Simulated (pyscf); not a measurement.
`[CH3][Be][NH2]` + `[CH4]` → `[CH3][Be][CH3]` + `[NH3]`, a four-centre exchange (singlet surface; Be–N, C–H broken, Be–C, H–N formed). Optimised with ωB97X-D3(BJ)/def2-SVP in PySCF. Correlated levels are frozen-core, on RHF or UHF. ΔMP2 is the change of the MP2 total energy from the triple- to the quadruple-zeta basis. Energies in kJ/mol from the separated reactants.

Small-basis levels: PySCF, no dispersion term, spherical d functions. AM1 to PM7: differences of heats of formation from MOPAC, which are fitted to 298 K values and so differ in kind from electronic energies by zero-point and thermal terms. GFN2-xTB: tblite. Cost: rough CPU time at the saddle relative to B3LYP/6-31G*, from one job on a shared machine.

```csv
level,barrier,reaction energy,cost
HF/STO-3G,262.3,+149.8,0.03
SVWN5/6-31G*,___,+118.1,1
BP86/6-31G*,140.9,+114.6,2
B3LYP/LANL2DZ,172.5,+141.9,0.8
B3LYP/6-31G*,167.3,+119.7,1
B3LYP/6-311+G**,168.5,+108.4,2
PBE/def2-SVP,126.3,+114.0,2
B3LYP/def2-SVP,___,+119.6,1
GFN2-xTB,177.1,+142.4,–
PM3,70.7,+51.2,–
PM6,162.5,+15.2,–
PM7,112.0,-39.2,–
CCSD(T)/def2-TZVPP + ΔMP2(QZVPP),___,+102.5,–
```

Task: Some entries are withheld; supply them.

Result: 
- SVWN5/6-31G*, barrier: 85.2
- B3LYP/def2-SVP, barrier: 162.2
- CCSD(T)/def2-TZVPP + ΔMP2(QZVPP), barrier: 156.6

Against the last row the barrier runs from -85.9 (PM3) to +105.8 kJ/mol (HF/STO-3G); B3LYP/def2-SVP happens to lie closest here (5.6 kJ/mol apart). At SVWN5/6-31G* this geometry lies under one side, so the entry may be no barrier of that level: it is a single point on another level's saddle. CCSD(T)/def2-TZVPP + ΔMP2(QZVPP) has limits of its own. On the product side the descent ends in an adduct with a Be–N contact (not fully relaxed), 80.1 kJ/mol under the separated species and 129.1 kJ/mol under the saddle at ωB97X-D3(BJ)/def2-TZVP. What is counted as broken (Be–N) persists as a longer contact in the product adduct; parting that adduct is a step of its own. At the saddle there is also a short Be–H contact that neither side keeps. This is the saddle that the search found; another between the same sides may lie lower. The CCSD(T) − MP2 part came from the unnamed code, without density fitting, on the same reference.
